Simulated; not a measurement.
The multiplicity was assumed; other spin states weren't computed. The geometry has S6 symmetry (within 0.05 Å) and had no frequency check at the DFT level, so a distortion to lower symmetry isn't ruled out.

**H12O6Ti (charge +3), start 2 (charge 3, multiplicity 2)**

Level of theory: r2SCAN-D4/def2-TZVP // PBE-D3(BJ)/def2-SVP.

```yaml
highest_occupied_spin_orbital: -18.56 eV
charge on the central atom (Mulliken): 1.24 e
total_energy: -1307.0627 Ha
cost: around 110 core-seconds (rough)
```

```xyz
19

Ti    -0.0002    -0.0001     0.0003
O      2.0763     0.0491     0.0105
H      2.6395     0.8078     0.2995
H      2.7064    -0.6735    -0.2271
O     -2.0765    -0.0503    -0.0100
H     -2.6393    -0.8090    -0.2998
H     -2.7071     0.6713     0.2295
O      0.0123     2.0763    -0.0518
H     -0.2258     2.7080     0.6694
H      0.2996     2.6381    -0.8122
O     -0.0123    -2.0767     0.0512
H      0.2258    -2.7074    -0.6707
H     -0.3033    -2.6393     0.8095
O      0.0520    -0.0102     2.0766
H      0.8121    -0.2983     2.6384
H     -0.6687     0.2293     2.7081
O     -0.0512     0.0110    -2.0761
H     -0.8101     0.3009    -2.6384
H      0.6707    -0.2267    -2.7069
```
Charge +3, spin multiplicity 2.
